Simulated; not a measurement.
Input file for the program: R-wB97X-V/def2-TZVPPD on H2O (SMILES O). Files ending in .json are basis or fitting sets from the Basis Set Exchange.

Input:
```yaml
crystal:
  periodic: [false, false, false]
  atoms:
    - {symbol: O, position_ang: [0.14487543, -0.00836163, -0.15266882]}
    - {symbol: H, position_ang: [-0.32316554, -0.70630735, -0.62397733]}
    - {symbol: H, position_ang: [-0.14574739, 0.81884071, -0.55223325]}
basis:
  gaussian:
    orbitals: def2-TZVPPD.json
hamiltonian:
  xc: {name: wB97X-V}
scf: {lower_state_search: off}
```

Question: What total energy does the run end on?

Answer: -76.4371 hartree.
